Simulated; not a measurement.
in.yaml

```yaml
crystal:
  periodic: [false, false, false]
  atoms:
    - {symbol: Si, position_ang: [0.000000, -0.087185, 1.273715]}
    - {symbol: Mg, position_ang: [0.000000, 0.014592, -1.395237]}
    - {symbol: H, position_ang: [0.000000, 2.061804, 1.266852]}
    - {symbol: H, position_ang: [0.000000, 0.015674, -3.113852]}
basis:
  gaussian: {orbitals: STO-3G}
correlation: {active_space: {window: {electrons: 2, orbitals: 2}, states: [{multiplicity: 1, weights: [1, 1]}], root: 2}}
scf: {lower_state_search: off}
```

```sh
$ dft run in.yaml --threads 1 --pin off --events-out ev --progress --plain --max-ram 2393MiB
```

(1) One thing in this input was set wrong on purpose, beside settings that are merely unusual. What is the gravest fault, and what does the program do?

Results:

(1) Root beyond the states. How the run ends: refused.
```
Error: the active space averages no state 2, counted from zero
```

The run behind this (4 atoms in its input) lasted 0.03 s of wall time on one thread of Arm Neoverse V1. The host was shared, and the program was a development build.
